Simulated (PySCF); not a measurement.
**C2H5O (methoxymethyl) at 3 levels**

We compute a comparison of 3 runs (UHF-D3(BJ)/DZVP2, TDA-PBE0/aug-cc-pVDZ-DK) of C2H5O (methoxymethyl). 

The calculation is run with PySCF 2.14.0.

1 further run of the same task is left out (it didn't finish).

**1. The molecule**

The species is C2H5O (8 atoms), meant as a doublet with charge 0. As SMILES, `[CH2]OC`. The shape is that of a PBE0-D4/def2-TZVP optimisation. This is one conformer, not always the lowest.

Bond lengths: C1–O2 1.345 Å, O2–C3 1.409 Å, C1–H4 1.086 Å, C1–H5 1.081 Å, C3–H6 1.096 Å, C3–H7 1.089 Å, C3–H8 1.095 Å. Angles: C1–O2–C3 114.8°, O2–C1–H4 118.6°, O2–C1–H5 114.1°, O2–C3–H6 110.8°, O2–C3–H7 107.3°, O2–C3–H8 110.8°, H4–C1–H5 121.7°, H6–C3–H7 109.3°, H6–C3–H8 109.1°, H7–C3–H8 109.5°.

**2. A single-point energy at UHF-D3(BJ)/DZVP2 (density fitting with def2-universal-jkfit, SS(V)PE diethylether) (run 1)**

The input, run.py:

```python
from pyscf import gto, solvent

molecule = gto.Mole()
molecule.atom = [
    ('C', (-0.586500, 0.912900, -0.728600)),
    ('O', (0.587900, 0.317800, -0.452300)),
    ('C', (0.505300, -0.758100, 0.453600)),
    ('H', (-1.396600, 0.822300, -0.011300)),
    ('H', (-0.505100, 1.765500, -1.387400)),
    ('H', (0.073100, -0.432300, 1.407000)),
    ('H', (1.519500, -1.117200, 0.622000)),
    ('H', (-0.105500, -1.568000, 0.041200)),
]
molecule.verbose = 4
molecule.max_memory = 1860
molecule.basis = 'dzvp2'
molecule.spin = 1
molecule.charge = 0
molecule.build()

mf = molecule.UHF()
mf = mf.density_fit(auxbasis='def2-universal-jkfit')
mf = mf.PCM()
mf.with_solvent.method = 'SS(V)PE'
mf.with_solvent.eps = 4.24
mf.conv_tol = 1e-05
mf.disp = 'd3bj'
mf.kernel()

etot = mf.e_tot
print('E = %.10f Eh' % etot)
mf.analyze()
```

Command:

```bash
$ OMP_NUM_THREADS=1 python run.py
```

Output:

```text
PySCF version 2.14.0

[... 49 lines left out ...]
Solvent Energy = -0.000179964989956052
[... 19 lines left out ...]
Solvent Energy = -0.0039418737626621
[... 17 lines left out ...]
Solvent Energy = -0.00370782085807662
[... 17 lines left out ...]
Solvent Energy = -0.00369100831519025
[... 5 lines left out ...]
Nuclear Repulsion Energy =              77.767758199642131
[... 2 lines left out ...]
Two-electron Coulomb Energy =          151.608488795717250
[... 5 lines left out ...]
MO #1   energy= -20.5578732028106  | -20.5505023634188  occ= 1 | 1
[... 3 lines left out ...]
MO #67  energy= 3.29932336030204   | 3.30756649836202   occ= 0 | 0
[... 94 lines left out ...]
Dipole moment(X, Y, Z, Debye): -0.87627, -0.74627,  1.30141
```

It took 13 s on 1 thread of Arm Neoverse V1, shared host; peak memory 0.27 GiB.

**3. The excited states at TDA-PBE0/aug-cc-pVDZ-DK (run 2)**

The input, mol.xyz:

```xyz
8
C2H5O
C     -0.586500     0.912900    -0.728600
O      0.587900     0.317800    -0.452300
C      0.505300    -0.758100     0.453600
H     -1.396600     0.822300    -0.011300
H     -0.505100     1.765500    -1.387400
H      0.073100    -0.432300     1.407000
H      1.519500    -1.117200     0.622000
H     -0.105500    -1.568000     0.041200
```

The input, run.py:

```python
from pyscf import gto, dft, tdscf

mol = gto.Mole()
mol.atom = 'mol.xyz'
mol.basis = 'aug-cc-pvdz-dk'
mol.verbose = 3
mol.max_memory = 1860
mol.spin = 1
mol.build()

calc0 = dft.UKS(mol)
calc0.xc = 'pbe0'
calc0.max_cycle = 100
calc0.kernel()

e_final = calc0.e_tot
print('E = %.10f Eh' % e_final)

td = tdscf.TDA(calc0)
td.nstates = 5
td.kernel()
td.analyze()
roots = td.e * 27.211386
osc = td.oscillator_strength()
print('state   eV      nm      f')
for i, (w, f) in enumerate(zip(roots, osc), 1):
    print('%3d %9.4f %8.1f %9.5f' % (i, w, 1239.842 / w, f))
```

Command:

```bash
$ OMP_NUM_THREADS=1 python run.py
```

Output:

```text
converged SCF energy = -154.197652826751  <S^2> = 0.75414543  2S+1 = 2.0041411
E = -154.1976528268 Eh
Excitation energies (eV)
[3.95462645 4.59315209 4.74498991 5.02102921 5.11371281]

** Excitation energies and oscillator strengths **
state   eV      nm      f
  1    3.9546    313.5   0.02929
  2    4.5932    269.9   0.00115
  3    4.7450    261.3   0.00057
  4    5.0210    246.9   0.00830
  5    5.1137    242.5   0.00435
```

It took 3.5 min on 1 thread of Arm Neoverse V1, shared host; peak memory 0.72 GiB.

The roots found:

```tsv
excited state	energy (eV)	strength
1	3.955	0.0293
2	4.593	0.0011
3	4.745	0.0006
4	5.021	0.0083
5	5.114	0.0043
```

**4. The excited states at TDA-PBE0/aug-cc-pVDZ-DK (sfX2C) (run 3)**

The input, input.xyz:

```xyz
8

C     -0.586500     0.912900    -0.728600
O      0.587900     0.317800    -0.452300
C      0.505300    -0.758100     0.453600
H     -1.396600     0.822300    -0.011300
H     -0.505100     1.765500    -1.387400
H      0.073100    -0.432300     1.407000
H      1.519500    -1.117200     0.622000
H     -0.105500    -1.568000     0.041200
```

The input, input.py:

```python
from pyscf import gto, dft, tdscf

mol = gto.M(
    atom='input.xyz',
    spin=1,
    max_memory=1860,
    verbose=3,
    basis='aug-cc-pvdz-dk',
)

myscf = dft.UKS(mol)
myscf.xc = 'pbe0'
myscf = myscf.x2c()
myscf.max_cycle = 100
myscf.kernel()

e_tot = myscf.e_tot
print(f'total energy: {e_tot:.8f} hartree')

td = myscf.TDA()
td.nstates = 5
td.kernel()
td.analyze()
roots = td.e * 27.211386
osc = td.oscillator_strength()
print('state   eV      nm      f')
for i, (w, f) in enumerate(zip(roots, osc), 1):
    print('%3d %9.4f %8.1f %9.5f' % (i, w, 1239.842 / w, f))
```

Command:

```bash
$ OMP_NUM_THREADS=1 python input.py
```

Output:

```text
WARN: HOMO -0.155786172803911 >= LUMO -0.15578617280391

converged SCF energy = -154.284897882153  <S^2> = 0.75414576  2S+1 = 2.0041415
total energy: -154.28489788 hartree
Excitation energies (eV)
[3.95092756 4.58927822 4.74047158 5.01744066 5.1088292 ]

** Excitation energies and oscillator strengths **
state   eV      nm      f
  1    3.9509    313.8   0.02927
  2    4.5893    270.2   0.00115
  3    4.7405    261.5   0.00056
  4    5.0174    247.1   0.00817
  5    5.1088    242.7   0.00448
```

It took 3.6 min on 1 thread of Arm Neoverse V1, shared host; peak memory 0.73 GiB.

The roots found:

```tsv
excited state	energy (eV)	strength
1	3.951	0.0293
2	4.589	0.0011
3	4.740	0.0006
4	5.017	0.0082
5	5.109	0.0045
```

**5. Overview of the runs**

```tsv
run	level	task	integral approximation	energy (Eh)	dipole moment (D) of the reference	HOMO energy (eV)	LUMO energy (eV)	wall time
1	UHF-D3(BJ)/DZVP2 (density fitting with def2-universal-jkfit, SS(V)PE diethylether)	energy	def2-universal-jkfit	-153.501202	1.74	-8.88	3.53	13 s
2	TDA-PBE0/aug-cc-pVDZ-DK	excited	none	-154.197653	1.32	-5.11	-0.81	3.5 min
3	TDA-PBE0/aug-cc-pVDZ-DK (sfX2C)	excited	none	-154.284898	1.32	-5.11	-0.80	3.6 min
```

**6. Summary of results**

| quantity | value |
| --- | --- |
| run 3: ground-state or mean-field energy | -154.28490 Eh |
| run 3: dipole moment (PBE0 Kohn–Sham density) | 1.32 D |
| run 3: HOMO energy (PBE0 Kohn–Sham orbitals) (highest over α and β) | -5.11 eV |
| run 3: LUMO energy (PBE0 Kohn–Sham orbitals) (lowest over α and β) | -0.80 eV |
| run 3: ⟨S²⟩ of the reference determinant | 0.754 |
| run 3: lowest excitation energy | 3.95 eV |

**Reading.** In run 2 relativity is left out where basis or elements ask for it. All runs together took 7.3 min, the longest 3.6 min.
